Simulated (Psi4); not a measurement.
# B3LYP/def2-TZVPP (density fitting, sweep point 2) run of CH3N (methanimine)

Wanted: energy and forces of CH3N (methanimine). The job is set up through a Python script.

The results are computed with Psi4 1.11.

3 further runs of the same task are left out: 3 set aside as unsound or not needed.

## 1. The molecule

CH3N: 5 atoms, total charge 0, spin state singlet. SMILES: `C=N`. Geometry: relaxed at PBE0-D4/def2-TZVP.

Bond lengths: C1–N2 1.261 Å, C1–H3 1.096 Å, C1–H4 1.092 Å, N2–H5 1.021 Å. Angles: C1–N2–H5 111.0°, N2–C1–H3 124.9°, N2–C1–H4 118.8°, H3–C1–H4 116.3°.

## 2. Energy and gradient at B3LYP/def2-TZVPP (density fitting, sweep point 2)

File run.py:

```python
import psi4

psi4.set_memory('1600 MB')
psi4.set_num_threads(1)
psi4.set_output_file('output.dat', False)

mol = psi4.geometry("""
C     -0.037200    -0.386500     0.038000
N      0.623200     0.654300    -0.225900
H     -1.090200    -0.400600     0.342700
H      0.457500    -1.356900    -0.036200
H      0.046700     1.489800    -0.118600
symmetry c1
""")

psi4.set_options({
    'basis': 'def2-TZVPP',
    'scf_type': 'df',
    'guess': 'core',
})

result = psi4.gradient('b3lyp')
print('gradient / Eh bohr^-1')
print(result.np.round(6))
```

Started as:

```sh
python run.py
```

output.dat:

```text
Psi4 1.11 release

gradient() will perform analytic gradient computation.

   => Loading Basis Set <=

    Name: DEF2-TZVPP
    Role: ORBITAL
    Keyword: BASIS

         ---------------------------------------------------------
                                   SCF
                              RKS Reference
                        1 Threads,   1525 MiB Core
         ---------------------------------------------------------

  ==> Geometry <==

    Molecular point group: c1
    Full point group: C1

    Geometry (in Angstrom), charge = 0, multiplicity = 1:

       Center              X                  Y                   Z               Mass
    ------------   -----------------  -----------------  -----------------  -----------------
         C           -0.302120580944    -0.533069836640     0.124745554398    12.000000000000
         N            0.358279419056     0.507730163360    -0.139154445602    14.003074004430
         H           -1.355120580944    -0.547169836640     0.429445554398     1.007825032230
         H            0.192579419056    -1.503469836640     0.050545554398     1.007825032230
         H           -0.218220580944     1.343230163360    -0.031854445602     1.007825032230

  Running in c1 symmetry.

  Rotational constants: A =      6.61258  B =      1.17516  C =      0.99783 [cm^-1]
  Rotational constants: A = 198240.15070  B =  35230.37223  C =  29914.15881 [MHz]
  Nuclear repulsion =   33.051917185351492

  Charge       = 0
  Multiplicity = 1
  Electrons    = 16
  Nalpha       = 8
  Nbeta        = 8

  ==> Algorithm <==

  SCF Algorithm Type is DF.
  DIIS enabled.
  MOM disabled.
  Fractional occupation disabled.
  Guess Type is CORE.
  Energy threshold   = 1.00e-08
  Density threshold  = 1.00e-08
  Integral threshold = 1.00e-12

  ==> Primary Basis <==

  Basis Set: DEF2-TZVPP
    Blend: DEF2-TZVPP
    Number of shells: 40
    Number of basis functions: 104
    Number of Cartesian functions: 117
    Spherical Harmonics?: true
    Max angular momentum: 3

  ==> DFT Potential <==

   => LibXC <=

    Version 7.1.2

   => Composite Functional: B3LYP <=

    B3LYP Hyb-GGA Exchange-Correlation Functional

    Deriv               =              1
    GGA                 =           TRUE
    Meta                =          FALSE

    Exchange Hybrid     =           TRUE
    MP2 Hybrid          =          FALSE

   => Exchange Functionals <=

    0.0800   Slater exchange
    0.7200         Becke 88

   => Exact (HF) Exchange <=

    0.2000               HF

   => Correlation Functionals <=

    0.1900   Vosko, Wilk & Nusair (VWN5_RPA)
    0.8100   Lee, Yang & Parr

   => LibXC Density Thresholds  <==

    XC_HYB_GGA_XC_B3LYP:  1.00E-15

   => Molecular Quadrature <=

    Radial Scheme          =       TREUTLER
    Pruning Scheme         =           NONE
    Nuclear Scheme         =       TREUTLER

    Blocking Scheme        =         OCTREE
    BS radius alpha        =              1
    Pruning alpha          =              1
    Radial Points          =             75
    Spherical Points       =            302
    Total Points           =         109373
    Total Blocks           =            871
    Max Points             =            256
    Max Functions          =            104
    Weights Tolerance      =       1.00E-15

   => Loading Basis Set <=

    Name: (DEF2-TZVPP AUX)
    Role: JKFIT
    Keyword: DF_BASIS_SCF

  ==> Integral Setup <==

  DFHelper Memory: AOs need 0.019 GiB; user supplied 0.813 GiB.
  SCF_SUBTYPE=INCORE selected. In-core MEM_DF algorithm will be used.
  Using in-core AOs.

  ==> MemDFJK: Density-Fitted J/K Matrices <==

    J tasked:                   Yes
    K tasked:                   Yes
    wK tasked:                   No
    Memory [MiB]:               832
    Algorithm:                 Core
    Schwarz Cutoff:           1E-12
    Mask sparsity (%):       0.0185
    Fitting Condition:        1E-10

   => Auxiliary Basis Set <=

  Basis Set: (DEF2-TZVPP AUX)
    Blend: DEF2-UNIVERSAL-JKFIT
    Number of shells: 68
    Number of basis functions: 206
    Number of Cartesian functions: 242
    Spherical Harmonics?: true
    Max angular momentum: 4

  Cached 100.0% of DFT collocation blocks in 0.304 [GiB].

  Minimum eigenvalue in the overlap matrix is 5.4514285659E-04.
  Reciprocal condition number of the overlap matrix is 8.0054769912E-05.
    Using symmetric orthogonalization.

  ==> Pre-Iterations <==

  SCF Guess: Core (One-Electron) Hamiltonian.

   -------------------------------------------------------
    Irrep   Nso     Nmo     Nalpha   Nbeta   Ndocc  Nsocc
   -------------------------------------------------------
     A        104     104       8       8       8       0
   -------------------------------------------------------
    Total     104     104       8       8       8       0
   -------------------------------------------------------

  ==> Iterations <==

                           Total Energy        Delta E     RMS |[F,P]|

   @DF-RKS iter   1:   -74.70342357764034   -7.47034e+01   6.80471e-02 ADIIS/DIIS
   @DF-RKS iter   2:   -76.94738471500034   -2.24396e+00   2.96770e-02 ADIIS/DIIS
   @DF-RKS iter   3:   -87.15141317968786   -1.02040e+01   3.35888e-02 ADIIS/DIIS
   @DF-RKS iter   4:   -93.41023847754698   -6.25883e+00   1.53437e-02 ADIIS/DIIS
   @DF-RKS iter   5:   -94.03493450764385   -6.24696e-01   1.10118e-02 ADIIS/DIIS
   @DF-RKS iter   6:   -94.64858886016897   -6.13654e-01   1.72607e-03 ADIIS/DIIS
   @DF-RKS iter   7:   -94.66630647430904   -1.77176e-02   1.23033e-03 ADIIS/DIIS
   @DF-RKS iter   8:   -94.67327799075490   -6.97152e-03   1.82816e-04 ADIIS/DIIS
   @DF-RKS iter   9:   -94.67343454948639   -1.56559e-04   2.70585e-05 DIIS
   @DF-RKS iter  10:   -94.67343824573754   -3.69625e-06   4.98653e-06 DIIS
   @DF-RKS iter  11:   -94.67343837172787   -1.25990e-07   7.98475e-07 DIIS
   @DF-RKS iter  12:   -94.67343837462482   -2.89695e-09   1.04211e-07 DIIS
   @DF-RKS iter  13:   -94.67343837467891   -5.40865e-11   1.45298e-08 DIIS
   @DF-RKS iter  14:   -94.67343837468006   -1.15108e-12   2.39178e-09 DIIS
  Energy and wave function converged.

  ==> Post-Iterations <==

   Electrons on quadrature grid:
      Ntotal   =   15.9999989668 ; deviation = -1.033e-06

    Orbital Energies [Eh]
    ---------------------

    Doubly Occupied:

       1A    -14.316907     2A    -10.222965     3A     -0.913856
       4A     -0.626740     5A     -0.510269     6A     -0.436740
       7A     -0.343304     8A     -0.277835

    Virtual:

       9A     -0.027556    10A      0.040669    11A      0.074334
      12A      0.112951    13A      0.169019    14A      0.206639
      15A      0.217112    16A      0.274307    17A      0.323226
      18A      0.408136    19A      0.423407    20A      0.430720
      21A      0.448836    22A      0.482495    23A      0.518971
      24A      0.520612    25A      0.578148    26A      0.701995
      27A      0.756221    28A      0.803167    29A      0.871388
      30A      0.917435    31A      0.986206    32A      1.011107
      33A      1.082431    34A      1.133820    35A      1.200078
      36A      1.298457    37A      1.366421    38A      1.376961
      39A      1.406230    40A      1.453515    41A      1.479939
      42A      1.483142    43A      1.521348    44A      1.585923
      45A      1.659982    46A      1.798896    47A      1.826041
      48A      2.137221    49A      2.155144    50A      2.337342
      51A      2.511972    52A      2.621585    53A      2.634946
      54A      2.684148    55A      2.746912    56A      2.849476
      57A      2.908111    58A      2.917416    59A      2.945625
      60A      2.958564    61A      3.084285    62A      3.126639
      63A      3.140645    64A      3.230226    65A      3.335420
      66A      3.444430    67A      3.468174    68A      3.487562
      69A      3.503891    70A      3.540624    71A      3.660157
      72A      3.718954    73A      3.802419    74A      3.810632
      75A      3.812435    76A      3.872934    77A      3.898503
      78A      4.000635    79A      4.030688    80A      4.116807
      81A      4.270150    82A      4.391040    83A      4.448484
      84A      4.541326    85A      4.563555    86A      4.678103
      87A      4.734528    88A      4.799294    89A      4.840025
      90A      4.873267    91A      5.083981    92A      5.085886
      93A      5.219424    94A      5.273378    95A      5.296729
      96A      5.377148    97A      5.533309    98A      5.629868
      99A      5.909864   100A      5.996054   101A      6.142801
     102A      6.612392   103A     23.434645   104A     32.155859

    Final Occupation by Irrep:
              A
    DOCC [     8 ]
    NA   [     8 ]
    NB   [     8 ]

  @DF-RKS Final Energy:   -94.67343837468006

   => Energetics <=

    Nuclear Repulsion Energy =             33.0519171853514919
    One-Electron Energy =                -192.3414688146733909
    Two-Electron Energy =                  75.4760799296667386
    DFT Exchange-Correlation Energy =     -10.8599666750249124
    Empirical Dispersion Energy =           0.0000000000000000
    VV10 Nonlocal Energy =                  0.0000000000000000
    Total Energy =                        -94.6734383746800603

Computation Completed

Properties will be evaluated at   0.000000,   0.000000,   0.000000 [a0]

Properties computed using the SCF density matrix

 Multipole Moments:

 ------------------------------------------------------------------------------------
     Multipole            Electronic (a.u.)      Nuclear  (a.u.)        Total (a.u.)
 ------------------------------------------------------------------------------------

 L = 1.  Multiply by 2.5417464519 to convert [e a0] to [Debye]
 Dipole X            :          0.5631517           -1.2954626           -0.7323109
 Dipole Y            :          0.5017105           -0.6646495           -0.1629390
 Dipole Z            :         -0.1978211            0.4205186            0.2226976
 Magnitude           :                                                    0.7825743

 ------------------------------------------------------------------------------------

	total time  =          6 seconds =       0.10 minutes

         ------------------------------------------------------------
                                   SCF GRAD
         ------------------------------------------------------------

  ==> Geometry <==

    Molecular point group: c1
    Full point group: C1

    Geometry (in Angstrom), charge = 0, multiplicity = 1:

       Center              X                  Y                   Z               Mass
    ------------   -----------------  -----------------  -----------------  -----------------
         C           -0.302120580944    -0.533069836640     0.124745554398    12.000000000000
         N            0.358279419056     0.507730163360    -0.139154445602    14.003074004430
         H           -1.355120580944    -0.547169836640     0.429445554398     1.007825032230
         H            0.192579419056    -1.503469836640     0.050545554398     1.007825032230
         H           -0.218220580944     1.343230163360    -0.031854445602     1.007825032230

  Nuclear repulsion =   33.051917185351492

  ==> Basis Set <==

  Basis Set: DEF2-TZVPP
    Blend: DEF2-TZVPP
    Number of shells: 40
    Number of basis functions: 104
    Number of Cartesian functions: 117
    Spherical Harmonics?: true
    Max angular momentum: 3

  ==> DFJKGrad: Density-Fitted SCF Gradients <==

    Gradient:                    1
    J tasked:                  Yes
    K tasked:                  Yes
    wK tasked:                  No
    Integrals threads:           1
    Memory [MiB]:             1144
    Schwarz Cutoff:          1E-12
    Fitting Condition:       1E-10

   => Auxiliary Basis Set <=

  Basis Set: (DEF2-TZVPP AUX)
    Blend: DEF2-UNIVERSAL-JKFIT
    Number of shells: 68
    Number of basis functions: 206
    Number of Cartesian functions: 242
    Spherical Harmonics?: true
    Max angular momentum: 4

  ==> DFT Potential <==

   => LibXC <=

    Version 7.1.2

   => Composite Functional: B3LYP <=

    B3LYP Hyb-GGA Exchange-Correlation Functional

    Deriv               =              1
    GGA                 =           TRUE
    Meta                =          FALSE

    Exchange Hybrid     =           TRUE
    MP2 Hybrid          =          FALSE

   => Exchange Functionals <=

    0.0800   Slater exchange
    0.7200         Becke 88

   => Exact (HF) Exchange <=

    0.2000               HF

   => Correlation Functionals <=

    0.1900   Vosko, Wilk & Nusair (VWN5_RPA)
    0.8100   Lee, Yang & Parr

   => LibXC Density Thresholds  <==

    XC_HYB_GGA_XC_B3LYP:  1.00E-15

   => Molecular Quadrature <=

    Radial Scheme          =       TREUTLER
    Pruning Scheme         =           NONE
    Nuclear Scheme         =       TREUTLER

    Blocking Scheme        =         OCTREE
    BS radius alpha        =              1
    Pruning alpha          =              1
    Radial Points          =             75
    Spherical Points       =            302
    Total Points           =         109373
    Total Blocks           =            871
    Max Points             =            256
    Max Functions          =            104
    Weights Tolerance      =       1.00E-15

  -Total Gradient:
     Atom            X                  Y                   Z
    ------   -----------------  -----------------  -----------------
       1        0.001872963123     0.004707086988    -0.000874177058
       2       -0.000890595876    -0.003358878602     0.000495742822
       3       -0.001321553055     0.000118211025     0.000373892370
       4        0.000908127074    -0.000959771728    -0.000194230886
       5       -0.000570469041    -0.000509364180     0.000199404559

	total time  =          1 seconds =       0.02 minutes
```

The script printed:

```text
gradient / Eh bohr^-1
[[ 0.001873  0.004707 -0.000874]
 [-0.000891 -0.003359  0.000496]
 [-0.001322  0.000118  0.000374]
 [ 0.000908 -0.00096  -0.000194]
 [-0.00057  -0.000509  0.000199]]
```

It took 9 s on 1 thread of Intel Xeon Platinum 8259CL at 2.50GHz (Skylake/Cascade Lake), shared host; peak memory 0.53 GiB.

## 3. What came out

At B3LYP/def2-TZVPP (density fitting, sweep point 2):

| quantity | value |
| --- | --- |
| total energy | -94.67344 Eh |
| dipole moment | 1.99 D |
| HOMO energy | -7.56 eV |
| LUMO energy | -0.75 eV |
| HOMO–LUMO gap | 6.81 eV |
| largest force on an atom | 0.264 eV/Å |

The largest force is 0.26 eV/Å: the shape isn't a stationary point for this species at this level.
